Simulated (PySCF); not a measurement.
Compound: C4H8F2.
InChI=1S/C4H8F2/c1-3(5)4(2)6/h3-4H,1-2H3/t3-,4-/m1/s1

Torsions of this conformer, `[CH3:1][C@@H:2]([F:3])[C@@H:4]([CH3:5])[F:6]`: C1–C2–C4–C5 49°.

The closed-shell ground state was solved at several levels (PySCF, density fitting, gas phase, non-relativistic). One conformer (not necessarily the lowest) at the GFN2-xTB geometry, without solvent, vibrations or thermal averaging.

```json
{"level": "B3LYP/pcJ-1", "basis functions": "242", "total energy (Eh)": "-356.9447", "HOMO (eV)": "-8.75", "LUMO (eV)": "1.10", "gap (eV)": "9.85", "dipole (D)": "2.98"}
{"level": "CAM-B3LYP/def2-SVPD", "basis functions": "190", "total energy (Eh)": "-356.5494", "HOMO (eV)": "-10.62", "LUMO (eV)": "1.26", "gap (eV)": "11.88", "dipole (D)": "3.23"}
{"level": "PBE0/def2-SVPD", "basis functions": "190", "total energy (Eh)": "-356.3053", "HOMO (eV)": "-9.12", "LUMO (eV)": "0.66", "gap (eV)": "9.78", "dipole (D)": "3.13"}
```

Question: Estimate the row for PBE0/pcSseg-1, a basis of 142 functions; the other rows only guide the guess.

Answer: Total energy -356.5107 Eh, HOMO -8.98 eV, LUMO 1.39 eV, gap 10.37 eV, dipole 3.02 D.

Question: Over all these levels, which gives the widest orbital gap and which the narrowest?

Answer: CAM-B3LYP/def2-SVPD (range-separated hybrid) has the widest, 11.88 eV, and PBE0/def2-SVPD (global hybrid, 25 % exact exchange) the narrowest, 9.78 eV. The two share the basis. From the narrowest to the widest the HOMO moves by -1.50 eV and the LUMO by +0.60 eV.

Question: How far do the dipole and the HOMO energy spread over the levels?

Answer: The dipole runs from 2.98 to 3.23 D (mean 3.09 D) and the HOMO from -10.62 to -8.75 eV.

Wall-clock times with 14 atoms in the input: TDDFT CAM-B3LYP/def2-SVPD, 30 s; B3LYP/pcJ-1 indirect spin-spin coupling, 32 s; PBE0/pcSseg-1 NMR shielding, 39 s; TDDFT PBE0/def2-SVPD, 60 s. They ran on one thread (processor not recorded). This isn't a like-for-like benchmark.
